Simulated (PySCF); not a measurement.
PySCF input (CCSD(T)/cc-pVDZ):

```python
from pyscf import gto, scf, mp, cc as ccmod

mol = gto.M(
    atom='''
    C    -0.11297246   -0.82618696   -0.93497238
    S    -0.00494597   -0.01071399    0.86956393
    C    -0.02158301    0.64831402   -0.84621075
    H     0.92219812   -1.19358984   -1.06328472
    H     0.88672315    1.20370038   -1.10909744
    H    -0.92245285    1.22855104   -1.05354184
    ''',
    basis='cc-pvdz',
    charge=-1,
    spin=0,
    verbose=4,
)

mf = scf.RHF(mol)
mf.conv_tol = 1e-10
mf.max_cycle = 100
mf.kernel()
mp2 = mp.MP2(mf, frozen=7).run()
cc = ccmod.CCSD(mf, frozen=7)
cc.max_cycle = 100
cc.kernel()
et = cc.ccsd_t()
print(f'E(CCSD(T)) = {cc.e_tot + et:.9f}')
```

Output:

```
PySCF version 2.14.0

[INPUT] verbose = 4
[INPUT] num. atoms = 6
[INPUT] num. electrons = 32
[INPUT] charge = -1
[INPUT] spin (= nelec alpha-beta = 2S) = 0
[INPUT] symmetry False subgroup None
[INPUT] Mole.unit = angstrom
[INPUT] Symbol           X                Y                Z      unit          X                Y                Z       unit  Magmom
[INPUT]  1 C     -0.112972460000  -0.826186960000  -0.934972380000 AA   -0.213487009018  -1.561267082087  -1.766841732233 Bohr   0.0
[INPUT]  2 S     -0.004945970000  -0.010713990000   0.869563930000 AA   -0.009346528720  -0.020246506801   1.643237675500 Bohr   0.0
[INPUT]  3 C     -0.021583010000   0.648314020000  -0.846210750000 AA   -0.040785977844   1.225135940516  -1.599106561163 Bohr   0.0
[INPUT]  4 H      0.922198120000  -1.193589840000  -1.063284720000 AA    1.742701879389  -2.255557902663  -2.009316913235 Bohr   0.0
[INPUT]  5 H      0.886723150000   1.203700380000  -1.109097440000 AA    1.675663901812   2.274664054235  -2.095890407056 Bohr   0.0
[INPUT]  6 H     -0.922452850000   1.228551040000  -1.053541840000 AA   -1.743183249324   2.321624995650  -1.990905538370 Bohr   0.0

nuclear repulsion = 90.1463138672935
number of shells = 24
number of NR pGTOs = 114
number of NR cGTOs = 61
basis = cc-pvdz
ecp = {}

******** <class 'pyscf.scf.hf.RHF'> ********
method = RHF
initial guess = minao
damping factor = 0
level_shift factor = 0
DIIS = <class 'pyscf.scf.diis.CDIIS'>
diis_start_cycle = 1
diis_space = 8
diis_damp = 0
SCF conv_tol = 1e-10
SCF conv_tol_grad = None
SCF max_cycles = 100
direct_scf = True
direct_scf_tol = 1e-13
Set gradient conv threshold to 1e-05
Initial guess from minao.
init E= -475.179545554108
  HOMO = -0.177921381673714  LUMO = 0.0631164248839129  gap/eV = 6.55897
cycle= 1 E= -474.870840564336  delta_E= 0.309  |g|= 0.336  |ddm|=  2.3
  HOMO = -0.0361433211635278  LUMO = 0.349237292564704  gap/eV = 10.48674
cycle= 2 E= -474.905116996315  delta_E= -0.0343  |g|= 0.157  |ddm|= 0.542
  HOMO = -0.063044716439336  LUMO = 0.370511696560197  gap/eV = 11.79767
cycle= 3 E= -474.912242125715  delta_E= -0.00713  |g|= 0.0402  |ddm|= 0.184
  HOMO = -0.0707143490943314  LUMO = 0.368414395962668  gap/eV = 11.94930
cycle= 4 E= -474.913140691613  delta_E= -0.000899  |g|= 0.0141  |ddm|=  0.1
  HOMO = -0.0679839761273029  LUMO = 0.369603892414401  gap/eV = 11.90737
cycle= 5 E= -474.913273306056  delta_E= -0.000133  |g|= 0.00575  |ddm|= 0.0396
  HOMO = -0.068934346369629  LUMO = 0.369521869290203  gap/eV = 11.93100
cycle= 6 E= -474.913315434232  delta_E= -4.21e-05  |g|= 0.0024  |ddm|= 0.0293
  HOMO = -0.0690826636082686  LUMO = 0.36954711249704  gap/eV = 11.93572
cycle= 7 E= -474.913324058054  delta_E= -8.62e-06  |g|= 0.000913  |ddm|= 0.0135
  HOMO = -0.0691972594766974  LUMO = 0.36960970282394  gap/eV = 11.94055
cycle= 8 E= -474.913325004438  delta_E= -9.46e-07  |g|= 0.000324  |ddm|= 0.00363
  HOMO = -0.0692091352830135  LUMO = 0.369600357507308  gap/eV = 11.94061
cycle= 9 E= -474.913325139104  delta_E= -1.35e-07  |g|= 0.000117  |ddm|= 0.00121
  HOMO = -0.0692084366779704  LUMO = 0.369601126005501  gap/eV = 11.94062
cycle= 10 E= -474.913325161759  delta_E= -2.27e-08  |g|= 4.26e-05  |ddm|= 0.000608
  HOMO = -0.0692059200622852  LUMO = 0.369599896469036  gap/eV = 11.94051
cycle= 11 E= -474.913325164509  delta_E= -2.75e-09  |g|= 1.29e-05  |ddm|= 0.000215
  HOMO = -0.069206088964632  LUMO = 0.369599675698455  gap/eV = 11.94051
cycle= 12 E= -474.913325164734  delta_E= -2.25e-10  |g|= 4.38e-06  |ddm|= 6.32e-05
  HOMO = -0.0692058387792476  LUMO = 0.369599202262206  gap/eV = 11.94049
cycle= 13 E= -474.913325164752  delta_E= -1.8e-11  |g|= 1.75e-06  |ddm|= 1.87e-05
  HOMO = -0.069205855991727  LUMO = 0.36959934079227  gap/eV = 11.94050
Extra cycle  E= -474.913325164757  delta_E= -4.89e-12  |g|= 9.74e-07  |ddm|= 5.32e-06
converged SCF energy = -474.913325164757

******** <class 'pyscf.mp.mp2.RMP2'> ********
nocc = 9, nmo = 54
frozen orbitals 7
E(RMP2) = -475.324006062254  E_corr = -0.410680897497848
E(SCS-RMP2) = -475.3168447991  E_corr = -0.40351963434393
E_corr(same-spin) = -0.103035510754025
E_corr(oppo-spin) = -0.307645386743824

******** <class 'pyscf.cc.ccsd.CCSD'> ********
CC2 = 0
CCSD nocc = 9, nmo = 54
frozen orbitals 7
max_cycle = 100
direct = 0
conv_tol = 1e-07
conv_tol_normt = 1e-05
diis_space = 6
diis_start_cycle = 0
diis_start_energy_diff = 1e+09
Init t2, MP2 energy = -475.324006059723  E_corr(MP2) -0.410680894966077
Init E_corr(CCSD) = -0.410680894966642
cycle = 1  E_corr(CCSD) = -0.428150364345266  dE = -0.0174694694  norm(t1,t2) = 0.0568721
cycle = 2  E_corr(CCSD) = -0.439747321858889  dE = -0.0115969575  norm(t1,t2) = 0.0185749
cycle = 3  E_corr(CCSD) = -0.441472797350353  dE = -0.00172547549  norm(t1,t2) = 0.00924143
cycle = 4  E_corr(CCSD) = -0.443267605446012  dE = -0.0017948081  norm(t1,t2) = 0.00383324
cycle = 5  E_corr(CCSD) = -0.443169352196767  dE = 9.82532492e-05  norm(t1,t2) = 0.00131953
cycle = 6  E_corr(CCSD) = -0.443091322166701  dE = 7.80300301e-05  norm(t1,t2) = 0.000413607
cycle = 7  E_corr(CCSD) = -0.443110260868378  dE = -1.89387017e-05  norm(t1,t2) = 0.000176536
cycle = 8  E_corr(CCSD) = -0.443112475997174  dE = -2.2151288e-06  norm(t1,t2) = 7.07049e-05
cycle = 9  E_corr(CCSD) = -0.44311044325083  dE = 2.03274634e-06  norm(t1,t2) = 3.60603e-05
cycle = 10  E_corr(CCSD) = -0.443110276614719  dE = 1.66636111e-07  norm(t1,t2) = 1.49947e-05
cycle = 11  E_corr(CCSD) = -0.443110061571628  dE = 2.15043092e-07  norm(t1,t2) = 4.96832e-06
cycle = 12  E_corr(CCSD) = -0.443110028050789  dE = 3.35208389e-08  norm(t1,t2) = 1.9402e-06
CCSD converged
E(CCSD) = -475.3564351928073  E_corr = -0.4431100280507888
CCSD(T) correction = -0.0161537943158537
E(CCSD(T)) = -475.372588987
```

It need not be the lowest isomer of its formula. Whether it binds its extra electron was not tested at this geometry.
